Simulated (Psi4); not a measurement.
# HF/cc-pCVDZ run of SF2 (sulfur difluoride)

Aim: the energy difference between two shapes of SF2 (sulfur difluoride) at HF/cc-pCVDZ, from 2 runs. 

The results are computed with Psi4 1.11.

2 further runs of the same task are left out: 2 set aside as unsound or not needed.

## Step 1: The molecule

The species is SF2 (3 atoms), meant as a singlet with charge 0. As SMILES, `FSF`. The coordinates come from a GFN2-xTB relaxation.

Bond lengths: F1–S2 1.632 Å, S2–F3 1.632 Å. Angles: F1–S2–F3 97.2°.

## Step 2: Energy and gradient at HF/cc-pCVDZ

File job.json:

```json
{
 "schema_name": "qcschema_input",
 "schema_version": 1,
 "molecule": {
  "schema_name": "qcschema_molecule",
  "schema_version": 2,
  "symbols": ["F", "S", "F"],
  "geometry": [0.85933406, 2.1382629, 0.70877958, -1.18478269, 0.24891473, -0.62047268, 0.32544863, -2.38715873, -0.0883069],
  "molecular_charge": 0,
  "molecular_multiplicity": 1
 },
 "driver": "gradient",
 "model": {
  "method": "hf",
  "basis": "cc-pCVDZ"
 },
 "keywords": {
  "reference": "rhf",
  "scf_type": "direct"
 }
}
```

Started as:

```bash
$ psi4 --qcschema job.json -n 1 --memory 1600MB
```

stdout:

```text
[...]
  Running in cs symmetry.
[...]
  Nuclear repulsion =  110.880898217648962
[...]
  Multiplicity = 1
[...]
  Nalpha       = 17
  Nbeta        = 17
[...]
    Number of basis functions: 63
[...]
   @DF-RHF iter   1:  -596.28360299681992   -5.61048e-01   7.90529e-03 DIIS/ADIIS
[...]
   @RHF iter  18:  -596.33517032319071   -2.04636e-12   6.15828e-09 DIIS
[...]
    Orbital Energies [Eh]
    ---------------------
    Doubly Occupied:
       1Ap   -92.125470     2Ap   -26.339972     3Ap   -26.339925
       4Ap    -9.115205     5Ap    -6.796145     6Ap    -6.794531
       1App   -6.790793     7Ap    -1.651883     8Ap    -1.613472
       9Ap    -0.984893    10Ap    -0.746719    11Ap    -0.731806
       2App   -0.729764     3App   -0.687772    12Ap    -0.652108
      13Ap    -0.597999     4App   -0.407361
[...]
  @RHF Final Energy:  -596.33517032319071
   => Energetics <=
    Nuclear Repulsion Energy =            110.8808982176489621
    One-Electron Energy =               -1048.2204991890343990
    Two-Electron Energy =                 341.0044306481946705
    Total Energy =                       -596.3351703231907095
[...]
 Multipole Moments:
 ------------------------------------------------------------------------------------
     Multipole            Electronic (a.u.)      Nuclear  (a.u.)        Total (a.u.)
 ------------------------------------------------------------------------------------
 L = 1.  Multiply by 2.5417464519 to convert [e a0] to [Debye]
 Dipole X            :          0.1289658           -0.9302913           -0.8013255
 Dipole Y            :         -0.0243678            0.1739936            0.1496258
 Dipole Z            :          0.0000000            0.0000000            0.0000000
 Magnitude           :                                                    0.8151751
[...]
  -Total Gradient:
     Atom            X                  Y                   Z
    ------   -----------------  -----------------  -----------------
       1        0.016119392544     0.012069577052     0.000000000000
       2       -0.026734119841     0.004926188648     0.000000000000
       3        0.010614727294    -0.016995765700     0.000000000000
[...]
```

The result, in JSON:

```text
{
 "driver": "gradient",
 "model": {
  "method": "hf",
  "basis": "cc-pCVDZ"
 },
 "success": true,
 "return_result": [0.016119392543945843, 0.012069577051550706, 0.0, -0.026734119840608528, 0.004926188648121638, 0.0, 0.010614727294097404, -0.016995765699763632, 0.0],
 "properties": {
  "calcinfo_nbasis": 63,
  "calcinfo_nmo": 63,
  "calcinfo_nalpha": 17,
  "calcinfo_nbeta": 17,
  "calcinfo_natom": 3,
  "nuclear_repulsion_energy": 110.88089821764896,
  "return_energy": -596.3351703231907,
  "return_gradient": [0.016119392543945843, 0.012069577051550706, 0.0, -0.026734119840608528, 0.004926188648121638, 0.0, 0.010614727294097404, -0.016995765699763632, 0.0],
  "scf_one_electron_energy": -1048.2204991890344,
  "scf_two_electron_energy": 341.00443064819467,
  "scf_dipole_moment": [-0.801325507471406, 0.1496257692048087, 0.0],
  "scf_total_energy": -596.3351703231907,
  "scf_total_gradient": [0.016119392543945843, 0.012069577051550706, 0.0, -0.026734119840608528, 0.004926188648121638, 0.0, 0.010614727294097404, -0.016995765699763632, 0.0],
  "scf_iterations": 18
 }
}
```

Wall time 7.5 s (1 thread of Intel Xeon 6975P-C (Granite Rapids), shared host); peak memory 0.28 GiB.

## Step 3: The distorted shape

File f2s.py:

```python
import psi4

psi4.set_memory(1600000000)
psi4.set_num_threads(1)
psi4.set_output_file('run.log', False)

molecule = psi4.geometry("""
0 1
F      0.98151430     1.92241839     0.71524622
S     -1.29814547     0.20718390    -0.55454958
F      0.33015783    -2.36645867    -0.27665213
units bohr
""")

psi4.set_options({
    'reference': 'rhf',
    'scf_type': 'direct',
})

e = psi4.gradient("hf/cc-pCVDZ")
print('gradient / Eh bohr^-1')
print(e.np.round(6))
```

Started as:

```bash
$ python f2s.py
```

run.log:

```text
[...]
  Running in cs symmetry.
[...]
  Nuclear repulsion =  111.403543066490755
[...]
  Multiplicity = 1
[...]
  Nalpha       = 17
  Nbeta        = 17
[...]
    Number of basis functions: 63
[...]
   @DF-RHF iter   1:  -596.28000284943482   -5.64485e-01   7.98714e-03 DIIS/ADIIS
[...]
   @RHF iter  18:  -596.33321944514137   -3.52429e-12   7.89839e-09 DIIS
[...]
    Orbital Energies [Eh]
    ---------------------
    Doubly Occupied:
       1Ap   -92.126670     2Ap   -26.340056     3Ap   -26.331436
       4Ap    -9.116309     5Ap    -6.797203     6Ap    -6.795716
       1App   -6.791995     7Ap    -1.652541     8Ap    -1.604545
       9Ap    -0.984335    10Ap    -0.739028    11Ap    -0.733871
       2App   -0.728689     3App   -0.680915    12Ap    -0.642998
      13Ap    -0.601476     4App   -0.408676
[...]
  @RHF Final Energy:  -596.33321944514137
   => Energetics <=
    Nuclear Repulsion Energy =            111.4035430664907551
    One-Electron Energy =               -1049.3206068845479422
    Two-Electron Energy =                 341.5838443729157348
    Total Energy =                       -596.3332194451413670
[...]
 Multipole Moments:
 ------------------------------------------------------------------------------------
     Multipole            Electronic (a.u.)      Nuclear  (a.u.)        Total (a.u.)
 ------------------------------------------------------------------------------------
 L = 1.  Multiply by 2.5417464519 to convert [e a0] to [Debye]
 Dipole X            :          0.0828745           -0.9742716           -0.8913972
 Dipole Y            :         -0.0622001            0.2013516            0.1391515
 Dipole Z            :          0.0000000            0.0000000            0.0000000
 Magnitude           :                                                    0.9021929
[...]
  -Total Gradient:
     Atom            X                  Y                   Z
    ------   -----------------  -----------------  -----------------
       1        0.029732409276     0.007702546535     0.000000000000
       2       -0.043923897084    -0.004363715622     0.000000000000
       3        0.014191487810    -0.003338830912     0.000000000000
[...]
```

On the terminal:

```text
gradient / Eh bohr^-1
[[ 0.029732  0.007703  0.      ]
 [-0.043924 -0.004364  0.      ]
 [ 0.014191 -0.003339  0.      ]]
```

Wall time 7.8 s (1 thread of Intel Xeon 6975P-C (Granite Rapids), shared host); peak memory 0.29 GiB.

## Step 4: Outcome

Level: HF/cc-pCVDZ.

| quantity | value |
| --- | --- |
| first shape: total energy | -596.33517 Eh |
| first shape: dipole moment | 2.07 D |
| first shape: HOMO energy | -11.08 eV |
| first shape: LUMO energy | 2.42 eV |
| first shape: HOMO–LUMO gap | 13.51 eV |
| first shape: largest force on an atom | 1.398 eV/Å |
| distorted shape: total energy | -596.33322 Eh |
| distorted shape: dipole moment | 2.29 D |
| distorted shape: HOMO energy | -11.12 eV |
| distorted shape: LUMO energy | 2.05 eV |
| distorted shape: HOMO–LUMO gap | 13.17 eV |
| distorted shape: largest force on an atom | 2.270 eV/Å |
| energy change with the atoms displaced | 0.053 eV |

In words: With the atoms displaced the energy rises by 0.05 eV (5.1 kJ/mol). The first shape isn't relaxed at this level, so the change isn't measured from a minimum. The largest force (first shape) is 1.40 eV/Å: the shape isn't a stationary point for this species at this level.
